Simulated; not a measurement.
Input file:

```yaml
crystal:
  periodic: [false, false, false]
  atoms:
    - {symbol: Si, position_ang: [0.000000, 0.000000, 0.000000]}
    - {symbol: H, position_ang: [0.000000, 0.000000, 1.559400]}
basis:
  gaussian: {orbitals: def2-SVP, fitting: {mean_field: def2-universal-jkfit}}
magnetization: {spin_polarized: false, initial_magnetization: 1}
correlation: {method: ccsd_t, electrons: all}
accuracy: high
```

```sh
$ dft run in.yaml --threads 1 --pin off --events-out ev --progress --plain --max-ram 2393MiB
```

Log:

```
146 factors; integrals over basis functions are off by at most 4.1e-1 eV
mean field evaluation 1: about -7872.8340 eV, gradient 5.7e0 eV
mean field evaluation 2: about -7873.0474 eV, gradient 1.5e0 eV
mean field evaluation 4: about -7873.0624 eV, gradient 5.3e-2 eV
mean field evaluation 8: about -7873.0475 eV, gradient 1.5e0 eV
mean field evaluation 16: about -7873.0622 eV, gradient 1.5e-1 eV
mean field -7873.06246839 eV, -289.3297091601 hartree, gradient 2.3e-8 eV, S^2 0.750000; 2 other end points of the search recorded, 0 dependent functions left out
mean field evaluation 32: about -7873.1678 eV, gradient 6.9e-4 eV
reference -7873.06246839 eV, -289.3297091601 hartree; 8, 7 occupied and 15, 16 virtual orbitals, 146 factors
second order -1.99379036 eV of doubles, -0.05975596 eV of singles
cycle   1  -2.47550929 eV  change   -4.2e-1 eV  update   5.8e-2
cycle   2  -2.66385901 eV  change   -1.9e-1 eV  update   2.4e-2
cycle   3  -2.67217294 eV  change   -8.3e-3 eV  update   6.4e-3
cycle   4  -2.67507492 eV  change   -2.9e-3 eV  update   1.7e-3
cycle   5  -2.67441110 eV  change    6.6e-4 eV  update   5.1e-4
cycle   6  -2.67439113 eV  change    2.0e-5 eV  update   1.9e-4
cycle   7  -2.67447641 eV  change   -8.5e-5 eV  update   5.8e-5
cycle   8  -2.67444867 eV  change    2.8e-5 eV  update   1.8e-5
cycle   9  -2.67445138 eV  change   -2.7e-6 eV  update   7.7e-6
cycle  10  -2.67445317 eV  change   -1.8e-6 eV  update   2.5e-6
cycle  11  -2.67445385 eV  change   -6.8e-7 eV  update   7.4e-7
cycle  12  -2.67445351 eV  change    3.4e-7 eV  update   2.0e-7
cycle  13  -2.67445352 eV  change   -1.7e-8 eV  update   5.4e-8
cycle  14  -2.67445354 eV  change   -1.7e-8 eV  update   2.1e-8
cycle  15  -2.67445355 eV  change   -5.3e-9 eV  update   3.2e-8
cycle  16  -2.67445354 eV  change    2.0e-9 eV  update   1.3e-8
cycle  17  -2.67445354 eV  change    2.1e-9 eV  update   3.3e-9
cycle  18  -2.67445354 eV  change   3.9e-10 eV  update   1.1e-9
perturbative correction -0.05419758 eV, -0.0019917245 hartree
Total energy: -7875.79111952 eV, -289.4299852394 hartree
```

Ran on 1 thread of Arm Neoverse V1, shared host: 0.57 s wall, 0.08 GiB peak host memory.
